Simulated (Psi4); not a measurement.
**CH2AlN (SMILES N#[C][AlH2]) at M06-L/6-311+G(d,p) (sweep point 7)**

Aim: the vertical electron affinity of CH2AlN at M06-L/6-311+G** (sweep point 7), from 2 runs. Input form: a Python script.

The results are computed with Psi4 1.11.

## 1. The molecule

CH2AlN: 5 atoms, total charge 0, spin state singlet. SMILES: `N#[C][AlH2]`. Geometry: relaxed at PBE0-D4/def2-TZVP.

Bond lengths: N1–C2 1.154 Å, C2–Al3 1.938 Å, Al3–H4 1.573 Å, Al3–H5 1.572 Å. Angles: N1–C2–Al3 180.0°, C2–Al3–H4 117.0°, C2–Al3–H5 117.0°, H4–Al3–H5 126.1°.

## 2. A single-point energy at M06-L/6-311+G(d,p) (sweep point 7)

File calc.py:

```python
import psi4

psi4.set_memory('1600 MB')
psi4.set_num_threads(1)
psi4.set_output_file('run.log', False)

m = psi4.geometry("""
0 1
N      1.382300    -1.346000     1.394200
C      0.714200    -0.698000     0.711800
Al    -0.407200     0.390000    -0.434600
H     -1.629700    -0.322900    -1.120200
H     -0.009700     1.903200    -0.592600
symmetry c1
""")

psi4.set_options({
    'basis': '6-311+G**',
    'puream': True,
    'scf_type': 'pk',
    'dft_radial_points': 99,
    'dft_spherical_points': 590,
})

e, wfn = psi4.energy("m06-l", return_wfn=True)
print(f'm06-l energy: {e:.10f} Eh')
for k, v in sorted(psi4.core.scalar_variables().items()):
    print(f'{k:45s} {v:18.10f}')
```

Started as:

```console
python calc.py
```

run.log:

```text
[...]
  Running in c1 symmetry.
[...]
  Nuclear repulsion =   69.014155576228063
[...]
  Multiplicity = 1
[...]
  Nalpha       = 14
  Nbeta        = 14
[...]
    Number of basis functions: 86
[...]
   @RKS iter   1:  -336.28477571270457   -6.11329e-01   7.18874e-03 DIIS/ADIIS
[...]
   @RKS iter   9:  -336.47975798099634   -1.55661e-08   2.58873e-07 DIIS
[...]
    Orbital Energies [Eh]
    ---------------------
    Doubly Occupied:
       1A    -55.798297     2A    -14.179821     3A    -10.060507
       4A     -4.136285     5A     -2.649559     6A     -2.640910
       7A     -2.637922     8A     -0.866008     9A     -0.485758
      10A     -0.374198    11A     -0.331429    12A     -0.326859
      13A     -0.313102    14A     -0.304153
[...]
  @RKS Final Energy:  -336.47975798099634
   => Energetics <=
    Nuclear Repulsion Energy =             69.0141555762280632
    One-Electron Energy =                -600.4810760159340361
    Two-Electron Energy =                 226.6669860506931968
    DFT Exchange-Correlation Energy =     -31.6798235919835776
    Empirical Dispersion Energy =           0.0000000000000000
    VV10 Nonlocal Energy =                  0.0000000000000000
    Total Energy =                       -336.4797579809963395
[...]
 Multipole Moments:
 ------------------------------------------------------------------------------------
     Multipole            Electronic (a.u.)      Nuclear  (a.u.)        Total (a.u.)
 ------------------------------------------------------------------------------------
 L = 1.  Multiply by 2.5417464519 to convert [e a0] to [Debye]
 Dipole X            :          0.6303758           -1.4258200           -0.7954443
 Dipole Y            :         -0.6114266            1.3831863            0.7717598
 Dipole Z            :          0.6449028           -1.4576532           -0.8127503
 Magnitude           :                                                    1.3743754
[...]
```

Standard output:

```text
m06-l energy: -336.4797579810 Eh
CURRENT ENERGY                                   -336.4797579810
CURRENT REFERENCE ENERGY                         -336.4797579810
DD SOLVATION ENERGY                                 0.0000000000
DFT FUNCTIONAL TOTAL ENERGY                      -336.4797579810
DFT TOTAL ENERGY                                 -336.4797579810
DFT VV10 ENERGY                                     0.0000000000
DFT XC ENERGY                                     -31.6798235920
GRID ELECTRONS ALPHA                               14.0000001828
GRID ELECTRONS BETA                                14.0000001828
GRID ELECTRONS TOTAL                               28.0000003657
NUCLEAR REPULSION ENERGY                           69.0141555762
ONE-ELECTRON ENERGY                              -600.4810760159
PCM POLARIZATION ENERGY                             0.0000000000
PE ENERGY                                           0.0000000000
SCF ITERATION ENERGY                             -336.4797579810
SCF ITERATIONS                                      9.0000000000
SCF TOTAL ENERGY                                 -336.4797579810
TWO-ELECTRON ENERGY                               226.6669860507
XC GRID RADIAL POINTS                              99.0000000000
XC GRID SPHERICAL POINTS                          590.0000000000
XC GRID TOTAL POINTS                           282748.0000000000
```

Wall time 20 s (1 thread of AMD EPYC 7R43 (Zen 3), shared host); peak memory 1 GiB.

## 3. The doublet anion, same level

File run.py:

```python
import psi4

psi4.set_memory('1600 MB')
psi4.set_num_threads(1)
psi4.core.set_output_file('output.dat', False)

m = psi4.geometry("""
-1 2
N      1.382300    -1.346000     1.394200
C      0.714200    -0.698000     0.711800
Al    -0.407200     0.390000    -0.434600
H     -1.629700    -0.322900    -1.120200
H     -0.009700     1.903200    -0.592600
symmetry c1
""")

psi4.set_options({
    'basis': '6-311+G**',
    'reference': 'uks',
    'puream': True,
    'scf_type': 'pk',
    'dft_radial_points': 99,
    'dft_spherical_points': 590,
    'maxiter': 150,
})

e_tot, wfn = psi4.energy("m06-l", molecule=m, return_wfn=True)
print(f'total energy {e_tot:.8f} hartree = {e_tot * 27.211386:.5f} eV')
for k, v in sorted(psi4.core.scalar_variables().items()):
    print(f'{k:45s} {v:18.10f}')
```

Started as:

```console
python run.py
```

output.dat:

```text
[...]
  Running in c1 symmetry.
[...]
  Nuclear repulsion =   69.014155576228063
[...]
  Multiplicity = 2
[...]
  Nalpha       = 15
  Nbeta        = 14
[...]
    Number of basis functions: 86
[...]
   @UKS iter   1:  -336.02797512096674   -3.54528e-01   1.01492e-02 DIIS/ADIIS
[...]
   @UKS iter  12:  -336.50664116858189   -2.03523e-08   4.00890e-07 DIIS
[...]
   @S^2 Observed:                7.575629757E-01
[...]
    Orbital Energies [Eh]
    ---------------------
    Alpha Occupied:
       1A    -55.548321     2A    -13.975822     3A     -9.866885
       4A     -3.888754     5A     -2.398790     6A     -2.394874
       7A     -2.392583     8A     -0.673984     9A     -0.278520
      10A     -0.175088    11A     -0.138266    12A     -0.137557
      13A     -0.121033    14A     -0.101229    15A      0.055273
    Alpha Virtual:
      16A      0.133055    17A      0.143395    18A      0.145468
      19A      0.152052    20A      0.160419    21A      0.175353
      22A      0.194848    23A      0.195700    24A      0.231277
      25A      0.234419    26A      0.248051    27A      0.294891
[...]
  @UKS Final Energy:  -336.50664116858189
   => Energetics <=
    Nuclear Repulsion Energy =             69.0141555762280632
    One-Electron Energy =                -606.5558565239211930
    Two-Electron Energy =                 232.9017025522103097
    DFT Exchange-Correlation Energy =     -31.8666427730990343
    Empirical Dispersion Energy =           0.0000000000000000
    VV10 Nonlocal Energy =                  0.0000000000000000
    Total Energy =                       -336.5066411685818935
[...]
 Multipole Moments:
 ------------------------------------------------------------------------------------
     Multipole            Electronic (a.u.)      Nuclear  (a.u.)        Total (a.u.)
 ------------------------------------------------------------------------------------
 L = 1.  Multiply by 2.5417464519 to convert [e a0] to [Debye]
 Dipole X            :          1.5191640           -1.4258200            0.0933440
 Dipole Y            :         -1.4735795            1.3831863           -0.0903932
 Dipole Z            :          1.5529285           -1.4576532            0.0952753
 Magnitude           :                                                    0.1611255
[...]
```

On the terminal:

```text
total energy -336.50664117 hartree = -9156.81210 eV
CURRENT ENERGY                                   -336.5066411686
CURRENT REFERENCE ENERGY                         -336.5066411686
DD SOLVATION ENERGY                                 0.0000000000
DFT FUNCTIONAL TOTAL ENERGY                      -336.5066411686
DFT TOTAL ENERGY                                 -336.5066411686
DFT VV10 ENERGY                                     0.0000000000
DFT XC ENERGY                                     -31.8666427731
GRID ELECTRONS ALPHA                               15.0000002654
GRID ELECTRONS BETA                                14.0000000579
GRID ELECTRONS TOTAL                               29.0000003234
NUCLEAR REPULSION ENERGY                           69.0141555762
ONE-ELECTRON ENERGY                              -606.5558565239
PCM POLARIZATION ENERGY                             0.0000000000
PE ENERGY                                           0.0000000000
SCF ITERATION ENERGY                             -336.5066411686
SCF ITERATIONS                                     12.0000000000
SCF TOTAL ENERGY                                 -336.5066411686
TWO-ELECTRON ENERGY                               232.9017025522
XC GRID RADIAL POINTS                              99.0000000000
XC GRID SPHERICAL POINTS                          590.0000000000
XC GRID TOTAL POINTS                           282748.0000000000
```

Run time: 45 s. Hardware: 1 thread of AMD EPYC 7R43 (Zen 3), shared host; peak memory 1 GiB.

## 4. Summary of results

At M06-L/6-311+G** (sweep point 7):

| quantity | value |
| --- | --- |
| singlet CH2AlN: total energy | -336.47976 Eh |
| singlet CH2AlN: dipole moment | 3.49 D |
| singlet CH2AlN: HOMO energy | -8.28 eV |
| singlet CH2AlN: LUMO energy | -2.93 eV |
| singlet CH2AlN: HOMO–LUMO gap | 5.35 eV |
| doublet anion: total energy | -336.50664 Eh |
| doublet anion: HOMO energy (highest over α and β) | 1.50 eV |
| doublet anion: LUMO energy (lowest over α and β) | 2.72 eV |
| doublet anion: ⟨S²⟩ | 0.758 |
| vertical electron affinity (to the doublet anion) | 0.732 eV |

At fixed nuclei the extra electron is bound by 0.73 eV (70.6 kJ/mol). The HOMO (doublet anion) lies at positive energy, 1.50 eV, as semi-local functionals often give for anions; only total energies tell whether the electron is bound.
